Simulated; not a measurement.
Input:

```yaml
crystal:
  periodic: [false, false, false]
  atoms:
    - { symbol: Si, position_ang: [0.0, 0.0, 0.0] }
    - { symbol: C, position_ang: [1.1598, 0.0, 1.7145] }
    - { symbol: H, position_ang: [0.1602, -0.3092, 2.085] }
    - { symbol: H, position_ang: [1.9274, -0.7111, 2.085] }
    - { symbol: H, position_ang: [1.3918, 1.0203, 2.085] }
    - { symbol: H, position_ang: [1.6388, 0.0, 0.265] }
    - { symbol: O, position_ang: [-0.7913, 1.3709, -0.5594] }
    - { symbol: H, position_ang: [-1.7491, 1.1401, -0.7818] }
    - { symbol: H, position_ang: [-0.6877, -1.1914, -0.4862] }
basis:
  gaussian: { orbitals: def2-SVP }
hamiltonian:
  xc: pbe
  dispersion: d4
relax:
  f_tol: 0.15
  max_steps: 25
  restrain:
    - { distance: [1, 5], at: 1.11, k: 30.0 }
    - { distance: [0, 1], at: 3.07, k: 30.0 }
    - { distance: [0, 5], at: 2.66, k: 30.0 }
```

Command:

```bash
$ dft run input.yaml --threads 1 --pin off --max-ram 2048MiB --backend cpu --events-out ev --progress --plain --runs-dir out
```

Hardware: 1 thread of Arm Neoverse V1, with other jobs on the host.

Roughly how long does this run take, and how much memory?

36 s, with a peak of 0.14 GiB, for 17 ionic steps.
